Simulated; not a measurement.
**Al2CdS4 (I-4, No. 82)**

These are PBE (PAW) values and carry that method's errors.

Numerical settings: plane-wave cutoff 520 eV, scalar-relativistic PAW data made under PBE.

Cell: relaxed at this level.

```yaml
volume_per_atom: 23.30 Å³/atom
equilibrium_lattice_constant_a: 5.635 Å
c axis length: 10.272 Å
```

Note: the bulk modulus comes from volumes at which shape and atoms were relaxed.

Computed values are for the static lattice.

It cost very roughly 40 core-minutes of CPU time.
